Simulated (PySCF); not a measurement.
Input for PySCF: R-MP2/6-31G* on H2O (SMILES O), a point of a bond scan (R = 1.925 Å).

```python
from pyscf import gto, scf, dft, mp
from pyscf.data.elements import chemcore

mol = gto.M(
    atom='''
    O    -0.00055017    0.11688585    0.00000000
    H    -1.52506269   -1.05917429    0.00000000
    H     0.76720777   -0.46394262    0.00000000
    ''',
    basis='6-31g*',
    cart=True,
    charge=0, spin=0, verbose=3, max_memory=1800)
mf = scf.RHF(mol)
mf.conv_tol = 1e-8
mf.max_cycle = 100
mf.kernel()
if not mf.converged:
    mf = mf.newton().run(mf.mo_coeff, mf.mo_occ)
pt = mp.MP2(mf, frozen=chemcore(mol)).run()
```

The log:

```
converged SCF energy = -75.7960418260562
E(RMP2) = -76.0272522123533  E_corr = -0.231210386297124
E(SCS-RMP2) = -76.0285683515045  E_corr = -0.232526525448271
```

The run converged.

Cost: about 0.6 core-seconds (a rough figure).
